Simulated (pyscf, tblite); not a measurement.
**Routes from HB=NH (SMILES B=N) + H₂O (SMILES O)**

Candidate steps break at most two bonds and form at most two. Each was searched with GFN2-xTB (tblite) first. Single points on ωB97X-D3(BJ)/def2-SVP structures (PySCF, gas phase). Correlated levels are frozen-core, on RHF or UHF. ΔMP2 is the change of the MP2 total energy from the triple- to the quadruple-zeta basis. Energies: CCSD(T)/def2-TZVPP + ΔMP2(QZVPP), eV, from the separated reactants, singlet surface; ΔG‡ with ideal gas, 1 atm, RRHO with modes under 100 cm⁻¹ raised to 100, one conformer, R ln 2 for chiral ones without a mode under 150 cm⁻¹.

```csv
products,type,ΔE‡,ΔE,ΔG‡ 298 K,ΔG‡ 900 K,ν‡ (cm⁻¹)
H₂N–BH–OH,addition across a multiple bond or ene-type step,0.31,-2.61,0.70,1.58,970i
HB=NH + H₂O,four-centre exchange,3.05,0.00,3.34,4.08,1626i
```

Row 1: On the reactant side the descent ends in an adduct with a B–O contact, 0.05 eV over the separated species and 0.13 eV under the saddle at ωB97X-D3(BJ)/def2-TZVP. 

Candidates for which no direct saddle was found, with how the search ended (this doesn't prove that none exists):
- B–NH₂ + H₂O: search ended on a saddle between other species

Plain bond fissions and candidates not yet searched are not listed, and one of them may be faster. Each barrier is that of the saddle found; lower ones may exist. The CCSD(T) − MP2 part came from the unnamed code, without density fitting, on the same reference.
